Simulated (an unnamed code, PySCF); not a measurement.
System: 2,2,2-trifluoroethanol, C2H3F3O, charge 0, multiplicity 1. SMILES: OCC(F)(F)F
Geometry from a B3LYP-D3(BJ)/def2-TZVP (unnamed code) optimisation:
```
C
H 1 1.0892
H 1 1.0952 2 108.77
O 1 1.4046 2 107.55 3 -122.70
H 4 0.9643 1 109.09 2 177.40
C 1 1.5199 2 107.94 3 116.06
F 6 1.3404 1 112.73 2 56.68
F 6 1.3472 7 107.86 1 122.29
F 6 1.3541 7 107.25 8 115.54
```


Property: enthalpy of formation at 298 K (from the atomisation energy, B3LYP-D3(BJ)/def2-TZVP harmonic zero-point and thermal terms from PySCF, and the atoms' enthalpies of formation in the G2/97 table; no spin-orbit terms, and no core term in the frozen-core levels), in kcal/mol. Correlated levels leave the core frozen unless marked. Open shells are spin-unrestricted. Spin-orbit coupling is left out. No relativistic terms. The coupled-cluster limit lacks core correlation, which all-electron functionals hold. CBS(X,Y): correlation extrapolated as X^-3; Hartree-Fock from the larger set. [CCSD(T)-MP2]/basis is that difference in the basis named.

```
level                               program  enthalpy of formation at 298 K (kcal/mol)
---------------------------  --------------  -----------------------------------------
PBE-D3(BJ)/def2-TZVPD       unnamed + dftd3                                     -245.3
PBE0-D3(BJ)/def2-TZVPD      unnamed + dftd3                                     -214.5
BHLYP-D4/def2-TZVPD         unnamed + dftd4                                     -163.5
BHLYP/def2-TZVPD                    unnamed                                     -160.1
CAM-B3LYP-D3(BJ)/def2-TZVPD  unnamed + dftd3                                     -216.2
SCS-MP2/cc-pVTZ                     unnamed                                     -202.5
```

Task: Predict the RI-MP2/CBS(cc-pVTZ,cc-pVQZ)+[CCSD(T)-MP2]/cc-pVTZ result (unnamed code).

Result: -213.9 kcal/mol, so SCS-MP2/cc-pVTZ differs from it by 11.4 kcal/mol.
